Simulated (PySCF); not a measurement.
Gas-phase reaction: 4 CH₃SiH₃ + 2 C₂H₂ (acetylene) ⇌ 4 CH₃SiH₂ + C₄H₈ (1-butene)

Computed with PySCF (xtb for GFN2) and rigid-rotor harmonic-oscillator thermochemistry at 1 bar. S°(298 K) at PBE0/def2-TZVP differs from the NASA 1993 table for C₄H₈ (1-butene) (-15 J/mol/K); whether the harmonic model or the table's entry is off was not settled. † marks an energy on the PBE0/def2-TZVP geometry and frequencies; other levels use their own. 6-31G* has spherical d functions here. Open shells (unrestricted): CH₃SiH₂ (multiplicity 2); the rest are closed-shell singlets. GFN2 has no spin-polarisation term. B3LYP is the form with VWN-RPA correlation. CH₃SiH₂: computed as isolated molecules; such fragments, hydroxides, amides, oligomers or adducts are transient or little studied in the gas. The harmonic model lacks anharmonicity and excited electronic states, which grow with temperature; levels with a mode under 35 cm⁻¹ are left out. Internal rotation in CH₃SiH₃, CH₃SiH₂, C₄H₈ (1-butene) is treated as a harmonic vibration of one conformer, which makes the entropy rough.

ΔH° and ΔS° at 298 K: B3LYP/6-31G* 141 kJ, -60 J/K; GFN2-xTB 323 kJ, -60 J/K; M06-2X/def2-TZVP† 177 kJ, -57 J/K.

Task: With the heat capacities included, give log10 K (1 bar) at 800, 1000, 1400, 1800, 2500 K from B3LYP/6-31G*, GFN2-xTB, M06-2X/def2-TZVP†.

Result: 
```json
[
 {"T (K)": "800", "B3LYP/6-31G*": "-12.7", "GFN2-xTB": "-24.7", "M06-2X/def2-TZVP†": "-14.9"},
 {"T (K)": "1000", "B3LYP/6-31G*": "-11.0", "GFN2-xTB": "-20.6", "M06-2X/def2-TZVP†": "-12.7"},
 {"T (K)": "1400", "B3LYP/6-31G*": "-9.1", "GFN2-xTB": "-16.0", "M06-2X/def2-TZVP†": "-10.2"},
 {"T (K)": "1800", "B3LYP/6-31G*": "-8.0", "GFN2-xTB": "-13.5", "M06-2X/def2-TZVP†": "-8.8"},
 {"T (K)": "2500", "B3LYP/6-31G*": "-6.9", "GFN2-xTB": "-11.0", "M06-2X/def2-TZVP†": "-7.5"}
]
```
